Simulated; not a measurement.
Consider the substitution at a C–C bond: `CCF` + `CC(O)F` → `CC(F)OCF` + CH₄.

Computed with an electronic-structure code on PBE0-D4/def2-TZVP structures; ΔE is electronic, products minus reactants. CCSD(T)/CBS is the MP2 limit (def2-TZVPP, def2-QZVPP) plus CCSD(T) − MP2 in def2-TZVPP, frozen cores. This one scheme is used for every species. Functionals use def2-TZVPP. B3LYP here is the variant with VWN-RPA as its local correlation; programs differ in this. HSE06 is defined as in plane-wave codes. Each species was taken in one conformer, which may not be the lowest.

```
             level  ΔE (kJ/mol)  difference from CCSD(T)/CBS
       LDA (SPW92)          1.2                         -5.7
            PBE-D4          4.0                         -2.9
         revPBE-D4          3.9                         -3.0
          B3LYP-D4          2.1                         -4.8
        r2SCANh-D4          1.7                         -5.2
          HSE06-D4          5.9                         -1.0
      CAM-B3LYP-D4          1.2                         -5.7
            B2PLYP          4.2                         -2.7
            revPBE          8.1                          1.2
             BHLYP          4.9                         -2.0
      MP2/def2-SVP         -3.1                        -10.0
     HF/def2-TZVPP          3.6                         -3.3
   CCSD/def2-TZVPP          4.7                         -2.2
CCSD(T)/def2-TZVPP          2.9                         -4.0
      HF/CBS(def2)          4.1                         -2.8
    CCSD/CBS(def2)          8.7                          1.8
       CCSD(T)/CBS          6.9                            0
```

Problem. What do rigid-rotor, harmonic-oscillator terms from PBE0-D4/def2-TZVP frequencies (298.15 K, 1 bar) make of the CCSD(T)/CBS value? (An estimate is asked.)

Solution. Computed: ΔZPE = -4.9 kJ/mol, ΔH = +4.4 kJ/mol, ΔS = -24 J/(mol·K), ΔG = +11.6 kJ/mol.

Largest T1 diagnostic among the species: 0.011.

At CCSD(T), def2-SVP lies −12.4 kJ/mol from the extrapolated value and def2-TZVPP −3.9 kJ/mol. Leaving LDA and LC-ωPBE aside and taking each functional with its dispersion term where it has one, the values, not all of them listed here, spread over 6.1 kJ/mol, from BLYP-D4 to PBE-QIDH. LDA lies −4.9 kJ/mol from PBE without D4.

CCSD(T)/CBS has its own doubt, a few kJ/mol and more with outer-core shells, so smaller differences from it don't rank the levels.

Wall-clock times of runs on species here (5 to 12 atoms): BLYP-D4/def2-TZVPP single point (4 runs), 0.25 to 8 s each; PBE0-D4/def2-TZVPP single point (4 runs), 0.25 to 10 s each; B3LYP-D4/def2-TZVPP single point (4 runs), 0.4 to 9.6 s each; CCSD(T)/def2-SVP single point (4 runs), 0.2 to 14 s each; PBE0-D4/def2-TZVP relaxation (4 runs), 0.85 to 64 s each; PBE0-D4/def2-TZVP vibrational analysis (4 runs), 1.7 s to 3.9 min each. They ran on 2 to 4 threads of Intel Xeon at 2.5 GHz (where recorded). Some hosts were shared, so the times are rough. The program was a development build.
